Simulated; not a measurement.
**Reading a saddle point**

A first-order saddle point of CH$_{7}$OSi, doublet, PBE0-D4/def2-TZVP, with one imaginary mode of 1158i cm⁻¹:

H1  (-0.032, 0.095, 0.296)
C2  (0.115, 1.404, -0.489)
O3  (0.650, 1.098, -1.708)
Si4  (-0.129, -1.411, 0.978)
H5  (-0.907, 1.786, -0.485)
H6  (0.822, 1.953, 0.126)
H7  (-0.029, 0.718, -2.272)
H8  (-0.875, -1.354, 2.266)
H9  (-0.849, -2.333, 0.055)
H10  (1.233, -1.956, 1.234)
(Å)

Computed with an electronic-structure code (basis: def2-TZVPP and def2-QZVPP); correlated methods freeze the cores; orbitals are unrestricted. Extrapolation: Hartree–Fock as exp(−7.88 √X), correlation as X^−2.97.

Task: Which contacts change along the imaginary mode, and what lies on either side? (Judge from chemistry; the calculation decides.)

Result: The calculation gives: The step is CH₄O ([CH3][OH]) + SiH₃ → CH₃O ([CH2][OH]) + SiH₄, with the molecules in contact on both sides. Shortening one way: H1–Si4; lengthening the same way: H1–C2.
```
  pair  one side (Å)  saddle (Å)  other side (Å)
H1–Si4          3.56        1.66            1.48
 H1–C2          1.10        1.53            3.35
```

Task: Which side is lower, and how far does the saddle lie above each? (Judge from chemistry; the value comes from the calculation.)

Result: Computed: The side with H1–C2 short is lower by 7.11 kcal/mol; the saddle lies 20.58 kcal/mol above it and 13.48 kcal/mol above the other (CCSD(T) at an estimated basis limit (MP2 extrapolated from triple and quadruple zeta, plus CCSD(T) − MP2 in triple zeta); electronic energies).

T1 diagnostic: at most 0.017. ⟨S²⟩ of the unrestricted Hartree–Fock references: 0.75 to 0.78 (a pure state has 0.75).

Radical steps of this kind take place in plasma deposition and etching.

Labels in which every atom is bracketed show which atoms are joined, not bond orders.

For scale, one of the runs: CCSD(T)/def2-TZVPP, 202 basis functions, launched by `dft run in.yaml --threads 4 --pin off --events-out ev --progress --plain --max-ram 9574MiB`. The run took 2.3 min on 4 CPU threads of an Arm Neoverse V2 (shared host), with 6.5 GiB of host memory at its peak.
